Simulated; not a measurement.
in.yaml

```yaml
crystal:
  periodic: [false, false, false]
  atoms:
    - {symbol: Se, position_ang: [0.000000, 0.000000, 0.000000]}
    - {symbol: H, position_ang: [0.000000, 0.000000, 1.490000]}
basis:
  gaussian: {orbitals: cc-pVDZ}
total_charge: 1
magnetization: {spin_polarized: true, initial_magnetization: 0}
hamiltonian: {xc: {name: r2SCAN}}
correlation: {method: ccsd_t, electrons: outside_noble_gas}
```

```sh
$ dft run in.yaml --threads 1 --pin off --events-out ev --progress --plain --max-ram 2393MiB
```

The program prints:

```
370 factors; integrals over basis functions are off by at most 1.4e-3 eV
mean field evaluation 1: about -65351.6816 eV, gradient 7.0e0 eV
mean field evaluation 2: about -65351.6755 eV, gradient 7.0e0 eV
mean field evaluation 4: about -65351.9526 eV, gradient 2.1e0 eV
mean field evaluation 8: about -65351.8994 eV, gradient 3.4e0 eV
mean field evaluation 16: about -65353.5264 eV, gradient 1.1e0 eV
mean field evaluation 32: about -65353.3925 eV, gradient 4.1e0 eV
mean field evaluation 64: about -65353.5391 eV, gradient 1.7e-1 eV
mean field -65353.53567295 eV, -2401.6981377636 hartree, gradient 7.5e-6 eV, S^2 1.008371; 6 other end points of the search recorded, 0 dependent functions left out
14 core orbitals not correlated: weight in the atoms' cores, before any rotation towards them, 1.000 or more for the frozen orbitals, at most 0.000 for the correlated occupied ones
reference -65308.14596397 eV, -2400.0300967248 hartree; 3, 3 occupied and 15, 15 virtual orbitals, 370 factors
second order -2.08893699 eV of doubles, -0.08822080 eV of singles
cycle   1  -2.56103899 eV  change   -3.9e-1 eV  update   4.9e-2
cycle   2  -2.71617595 eV  change   -1.6e-1 eV  update   2.8e-2
cycle   3  -2.75782952 eV  change   -4.2e-2 eV  update   2.2e-2
cycle   4  -2.83362752 eV  change   -7.6e-2 eV  update   1.8e-2
cycle   5  -2.90344894 eV  change   -7.0e-2 eV  update   1.1e-2
cycle   6  -2.90132116 eV  change    2.1e-3 eV  update   3.0e-3
cycle   7  -2.91358056 eV  change   -1.2e-2 eV  update   1.4e-3
cycle   8  -2.90740832 eV  change    6.2e-3 eV  update   6.3e-4
cycle   9  -2.90898698 eV  change   -1.6e-3 eV  update   1.7e-4
cycle  10  -2.90866702 eV  change    3.2e-4 eV  update   3.3e-5
cycle  11  -2.90876078 eV  change   -9.4e-5 eV  update   1.1e-5
cycle  12  -2.90874881 eV  change    1.2e-5 eV  update   1.3e-6
cycle  13  -2.90875124 eV  change   -2.4e-6 eV  update   3.0e-7
perturbative correction -0.19399157 eV, -0.0071290587 hartree
WARN: in the space of 8 natural orbitals, full CI finds another state of this spin 0.519 eV below this run's state, or below the method's energy where it doesn't find this run's state
WARN: the results are in doubt because among natural orbitals full CI differs from the method by +1.674 eV
Total energy: -65311.24870678 eV, -2400.1441204198 hartree
In doubt: among natural orbitals full CI differs from the method by +1.674 eV
```

Ran on 1 thread of Intel Xeon, shared host: 4.8 s wall, 0.12 GiB peak host memory.
